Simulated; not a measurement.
Isolated molecules relaxed with PBE0-D4/def2-TZVP; ΔE leaves out vibrations. CBS: MP2 limit from def2 TZ/QZ plus the TZ coupled-cluster correction, frozen cores. This one scheme is used for every species. Functionals use def2-TZVPP. HSE06 is defined as in plane-wave codes. One conformer a species, not always the lowest.

Reaction (substitution at a C–N bond): `NC(O)(F)F` + H–F → `OC(F)(F)F` + NH₃

`NC(O)(F)F`:

Z-matrix (Å, degrees):
```
C
O 1 1.366
F 1 1.357 2 109.2
N 1 1.402 2 113.6 3 122.2
F 1 1.357 2 109.2 3 -115.7
H 2 0.965 1 108.7 3 58.0
H 4 1.011 1 110.1 2 60.2
H 4 1.011 1 110.1 2 -60.7
```

H–F:

```xyz
2

F     0.236   -0.262    0.296
H    -0.236    0.262   -0.296
```

`OC(F)(F)F`:

Cartesian coordinates in Å:
```
O -1.083 0.130 0.024
C 0.218 -0.189 0.083
F 0.771 -0.294 -1.133
F 0.338 -1.349 0.701
F 0.935 0.725 0.750
H -1.179 0.976 -0.426
```

NH₃:

Z-matrix (Å, degrees):
```
N
H 1 1.013
H 1 1.013 2 107.1
H 1 1.013 2 107.1 3 -114.5
```

Question: Is it downhill or uphill in electronic energy at CCSD(T)/CBS, and by how much? (Estimate.)

Answer: Computed: Uphill: ΔE = +9.5 kJ/mol.

Question: What do these levels give: B97M-V, PBE0-D4, r2SCANh-D4, HSE06-D4, BHLYP-D4, PBE, r2SCANh, r2SCAN0, LC-ωPBE, MP2/def2-SVP, CCSD(T)/def2-SVP, MP2/def2-TZVPP? (Best estimate.)

Answer: The calculation gave: B97M-V -6.2, PBE0-D4 3.3, r2SCANh-D4 -1.6, HSE06-D4 3.0, BHLYP-D4 1.1, PBE 0.3, r2SCANh -2.3, r2SCAN0 -1.2, LC-ωPBE 2.6, MP2/def2-SVP -0.7, CCSD(T)/def2-SVP -3.5, MP2/def2-TZVPP 9.9 kJ/mol.

Largest T1 diagnostic among the species: 0.011.

Leaving LDA and LC-ωPBE aside and taking each functional with its dispersion term where it has one, the values, not all of them listed here, spread over 12.9 kJ/mol, from B97M-V to revPBE-D4. LDA lies +4.1 kJ/mol from PBE without D4. In def2-TZVPP, CCSD(T) changes the Hartree–Fock value by +14.2 kJ/mol (the triples alone add +1.1 kJ/mol) and MP2 changes it by +19.0 kJ/mol.

Wall-clock times of runs on species here (2 to 8 atoms): revPBE-D4/def2-TZVPP single point (4 runs), 0.15 to 2.2 s each; PBE-D4/def2-TZVPP single point (4 runs), 0.2 to 2.7 s each; CCSD(T)/def2-SVP single point (4 runs), 0.15 to 5.5 s each; r2SCANh-D4/def2-TZVPP single point (4 runs), 0.45 to 5.5 s each; PBE0-D4/def2-TZVP relaxation (4 runs), 0.76 to 25 s each; PBE0-D4/def2-TZVP vibrational analysis (4 runs), 1.2 s to 1.8 min each. They ran on 2 threads of AMD EPYC 7R13 or Arm Neoverse V1 (where recorded). Some hosts were shared, and the program was a development build.
